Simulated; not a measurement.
Stretching the C1–H2 bond in CH4 (SMILES C) (multiplicity 1 held, fragments rigid). Energies count from the point at 1.089 Å.
Geometry at that point (charge 0, multiplicity 1):
```xyz
5

C      0.000     0.000     0.000
H     -0.710    -0.273    -0.779
H      0.126     1.082     0.013
H     -0.376    -0.333     0.967
H      0.959    -0.475    -0.200
```

Restricted levels (R-, RO-) in cc, def2 and unpolarised 6-31G sets keep to the state of the molecule at rest. U- levels take the lowest unrestricted solution at each point, which mixes spins at long bonds. Active spaces are followed from a long bond inwards. Levels need not reach the same state.

Correlated levels freeze the cores.

Run with an electronic-structure code (Gaussian orbitals).

Energies in eV.

```json
[
 {"R (Å)": "0.871", "R-HF/cc-pVDZ": "1.37", "U-CCSD/cc-pVDZ": "1.47", "FIC-MRCISD on CASSCF(2,2)/cc-pVDZ": "1.47", "FIC-MRCISD+Q on CASSCF(2,2)/cc-pVDZ": "1.48"},
 {"R (Å)": "0.980", "R-HF/cc-pVDZ": "0.28", "U-CCSD/cc-pVDZ": "0.32", "FIC-MRCISD on CASSCF(2,2)/cc-pVDZ": "0.33", "FIC-MRCISD+Q on CASSCF(2,2)/cc-pVDZ": "0.33"},
 {"R (Å)": "1.089", "R-HF/cc-pVDZ": "0.00", "U-CCSD/cc-pVDZ": "0.00", "FIC-MRCISD on CASSCF(2,2)/cc-pVDZ": "0.00", "FIC-MRCISD+Q on CASSCF(2,2)/cc-pVDZ": "0.00"},
 {"R (Å)": "1.198", "R-HF/cc-pVDZ": "0.17", "U-CCSD/cc-pVDZ": "0.13", "FIC-MRCISD on CASSCF(2,2)/cc-pVDZ": "0.12", "FIC-MRCISD+Q on CASSCF(2,2)/cc-pVDZ": "0.12"},
 {"R (Å)": "1.307", "R-HF/cc-pVDZ": "0.58", "U-CCSD/cc-pVDZ": "0.49", "FIC-MRCISD on CASSCF(2,2)/cc-pVDZ": "0.48", "FIC-MRCISD+Q on CASSCF(2,2)/cc-pVDZ": "0.48"},
 {"R (Å)": "1.470", "R-HF/cc-pVDZ": "1.40", "U-CCSD/cc-pVDZ": "1.23", "FIC-MRCISD on CASSCF(2,2)/cc-pVDZ": "1.20", "FIC-MRCISD+Q on CASSCF(2,2)/cc-pVDZ": "1.21"},
 {"R (Å)": "1.634", "R-HF/cc-pVDZ": "2.27", "U-CCSD/cc-pVDZ": "2.00", "FIC-MRCISD on CASSCF(2,2)/cc-pVDZ": "1.96", "FIC-MRCISD+Q on CASSCF(2,2)/cc-pVDZ": "1.97"},
 {"R (Å)": "1.906", "R-HF/cc-pVDZ": "3.66", "U-CCSD/cc-pVDZ": "3.19", "FIC-MRCISD on CASSCF(2,2)/cc-pVDZ": "3.06", "FIC-MRCISD+Q on CASSCF(2,2)/cc-pVDZ": "3.08"},
 {"R (Å)": "2.178", "R-HF/cc-pVDZ": "4.86", "U-CCSD/cc-pVDZ": "4.07", "FIC-MRCISD on CASSCF(2,2)/cc-pVDZ": "3.85", "FIC-MRCISD+Q on CASSCF(2,2)/cc-pVDZ": "3.87"},
 {"R (Å)": "2.505", "R-HF/cc-pVDZ": "6.05", "U-CCSD/cc-pVDZ": "4.64", "FIC-MRCISD on CASSCF(2,2)/cc-pVDZ": "4.42", "FIC-MRCISD+Q on CASSCF(2,2)/cc-pVDZ": "4.45"},
 {"R (Å)": "2.941", "R-HF/cc-pVDZ": "7.27", "U-CCSD/cc-pVDZ": "4.86", "FIC-MRCISD on CASSCF(2,2)/cc-pVDZ": "4.75", "FIC-MRCISD+Q on CASSCF(2,2)/cc-pVDZ": "4.78"},
 {"R (Å)": "3.485", "R-HF/cc-pVDZ": "8.37", "U-CCSD/cc-pVDZ": "4.91", "FIC-MRCISD on CASSCF(2,2)/cc-pVDZ": "4.86", "FIC-MRCISD+Q on CASSCF(2,2)/cc-pVDZ": "4.90"}
]
```

Doubts at one or more of the structures used: a restricted determinant that unrestricted orbitals would lower (R-HF/cc-pVDZ); a spin-contaminated determinant (U-CCSD/cc-pVDZ); T1 above 0.05 (U-CCSD/cc-pVDZ).

The program is a first-principles code.
